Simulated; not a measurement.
C3H6OS (`OC1CCS1`). Total charge 0; spin multiplicity 1. Geometry: relaxed with PBE0-D4/def2-TZVP. It is one conformer, not always the lowest.

```xyz
11

O     0.541   -1.635    0.729
C     0.659   -0.248    0.651
C    -0.702    0.370    0.339
C    -0.465    0.590   -1.158
S     1.341    0.393   -0.940
H     1.421   -2.024    0.743
H     1.191    0.156    1.517
H    -0.823    1.318    0.863
H    -1.534   -0.289    0.597
H    -0.751    1.565   -1.548
H    -0.878   -0.195   -1.791
```

(1) What is the dipole moment at B3LYP/def2-TZVPP? (Estimate.)

(2) And with PBE, r2SCAN, ωB97M-V? (Estimate.)

(3) Give the Mulliken charges with B3LYP, r2SCAN, ωB97M-V in def2-TZVPP. (Estimate.)

Answers

(1) Computed: 0.94 D, with components (-0.38, 0.29, 0.81) D in this frame, pointing from negative to positive charge.

(2) Computed: PBE 0.94 D, r2SCAN 1.01 D, ωB97M-V 0.93 D.

(3) The program gave:
```csv
atom,B3LYP,r2SCAN,ωB97M-V
O1,-0.31,-0.33,-0.29
C2,0.08,0.15,0.02
C3,-0.11,-0.04,-0.16
C4,-0.15,-0.05,-0.21
S5,-0.15,-0.18,-0.10
H6,0.18,0.20,0.17
H7,0.09,0.05,0.11
H8,0.08,0.04,0.11
H9,0.08,0.04,0.10
H10,0.10,0.06,0.12
H11,0.11,0.07,0.12
```

B3LYP here is the variant with VWN-RPA as its local correlation; programs differ in this.

Wall-clock times of runs on this molecule (11 atoms): PBE0-D4/def2-TZVPP single point, 2.9 s; wB97M-V/def2-TZVPP single point, 11 s; PBE0-D4/def2-TZVP relaxation, 27 s. They ran on 4 threads of Arm Neoverse V1. The hosts were shared, and the program was a development build.
